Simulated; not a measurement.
This script for a ladder of methods at one geometry of CH₂NSi, SMILES N#C[SiH2] with the Python package of the program (0.2.0) holds a mistake.

`methods_ch2nsi.py`:
```python
from pathlib import Path

import dft as az
import numpy as np

BASIS = "def2-SVP"
CHARGE = 0.5

geometry = (
    az.Crystal.molecule()
    .atom("N", [1.0874, -1.2782, 1.6417])
    .atom("C", [0.5907, -0.658, 0.7252])
    .atom("Si", [-0.135, 0.2665, -0.7559])
    .atom("H", [-1.4195, -0.139, -1.0755])
    .atom("H", [-0.0736, 1.7351, -0.5768])
)

base = geometry.calculation().basis(gaussian=BASIS).spin("collinear", total=1).charge(CHARGE)

print("functional    E (Ha)        dipole (D)   HOMO (eV)  LUMO (eV)")
for name in ["r2scan", "hse06", "pbe0", "r2scan0"]:
    rep = base.functional(name).forces().orbitals().run(threads=1, pin="off", runs_dir="runs").report
    lines = Path(rep["orbitals_path"]).read_text().splitlines()
    field_of = lambda key: [line.split("=")[1].strip() for line in lines if line.startswith(key)]
    orbitals = [(27.211386 * float(e), s, float(n)) for e, s, n in zip(field_of("Ene="), field_of("Spin="), field_of("Occup="))]
    homo = max(e for e, _, n in orbitals if n > 0.5)
    lumo = min(e for e, _, n in orbitals if n < 0.5)
    dipole = 4.803205 * np.linalg.norm(rep["charge_distribution"]["dipole_moment_e_ang"])
    print(f"{name:10s} {rep['free_energy_ev'] / 27.211386246:14.6f} {dipole:9.3f} {homo:11.3f} {lumo:10.3f}")
```

`python methods_ch2nsi.py` gives:
```text
functional    E (Ha)        dipole (D)   HOMO (eV)  LUMO (eV)
Traceback (most recent call last):
  File "methods_ch2nsi.py", line 22, in <module>
    rep = base.functional(name).forces().orbitals().run(threads=1, pin="off", runs_dir="runs").report
          ~~~~~~~~~~~~~~~~~~~~~~~~~~~~~~~~~~~~~~~~~~~~~^^^^^^^^^^^^^^^^^^^^^^^^^^^^^^^^^^^^^^^
  ...
dft.RefusalError: invalid value for `total_charge`: a molecule in open space takes a whole number
```
(Library frames cut from the traceback.)

Why does it end like this?

The fault: a molecule's charge must be whole. The correction:

```diff
--- before
+++ after
@@ -6,3 +6,2 @@
 BASIS = "def2-SVP"
-CHARGE = 0.5
 
@@ -17,3 +16,3 @@
 
-base = geometry.calculation().basis(gaussian=BASIS).spin("collinear", total=1).charge(CHARGE)
+base = geometry.calculation().basis(gaussian=BASIS).spin("collinear", total=1)
```

The mended script runs so:

Output of `python methods_ch2nsi.py`:
```text
functional    E (Ha)        dipole (D)   HOMO (eV)  LUMO (eV)
r2scan        -383.229085     3.482      -6.400     -3.948
hse06         -383.061831     3.490      -6.715     -3.824
pbe0          -383.072991     3.489      -7.113     -3.438
r2scan0       -383.206887     3.588      -7.416     -3.196
```

Reading the output:
- Total energies depend on the basis set; only differences at equal settings carry meaning.
- The geometry is a force-field or estimated start, not a minimum of this method, and the basis set is short of its limit. A lower total doesn't mark the better method: functionals have no common bound, and MP2 and coupled cluster aren't variational.
- Levels such as HOMO and LUMO are orbital energies: with these approximate functionals they aren't the ionisation energy and electron affinity, and their gap isn't the fundamental gap.
- hse06 follows the composition of plane-wave codes, whose totals differ by tens of mHa, up to about 0.1 Ha, from the form usual in Gaussian-basis programs (wpbeh).
- The whole script took 14 s on 1 thread of Arm Neoverse V1, on a shared host, peak memory 0.23 GiB.
